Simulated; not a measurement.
CH$_{5}$BO, SMILES `BOC`. Charge 0, multiplicity 1.

```xyz
8

B     0.295    0.180    1.304
O     0.731   -0.019    0.054
C    -0.153   -0.146   -1.042
H    -0.885    0.256    1.530
H     1.127    0.273    2.159
H    -1.195   -0.058   -0.723
H     0.074    0.635   -1.770
H     0.005   -1.119   -1.511
```

(1) What are the harmonic wavenumbers in cm⁻¹ at PBE0-D4/def2-TZVP (finite differences of forces, unscaled)? (Estimate.)

(2) Is this a minimum?

(3) Give the ideal-gas thermochemistry at 298.15 K and 1 bar (rigid rotor, harmonic oscillator; point group Cs, symmetry number 1).

(4) And at 400, 500, 600, 800 and 1000 K?

Results:

(1) The program gave: 146, 404, 442, 955, 1029, 1041, 1186, 1189, 1235, 1402, 1488, 1490, 1505, 2540, 2649, 3040, 3123, 3131.

(2) Yes, all 18 modes are real.

(3) Zero-point energy 167.4 kJ/mol; H(298) − E = 181.1 kJ/mol; entropy 267.5 J/(mol·K), of which translation 156.0, rotation 90.8, vibration 20.7; G(298) − E = 101.3 kJ/mol.

(4) 
```csv
T (K),H − E (kJ/mol),S (J/mol/K),G − E (kJ/mol)
400,188.0,287.6,73.0
500,196.3,305.9,43.3
600,205.8,323.2,11.9
800,227.8,354.7,-56.0
1000,253.1,382.9,-129.8
```

Wall times of runs on this molecule (8 atoms): PBE0-D4/def2-TZVP relaxation, 6 s; PBE0-D4/def2-TZVP vibrational analysis, 28 s. They ran on 4 threads of Arm Neoverse V1. The hosts were shared with other jobs. The program was a development build.
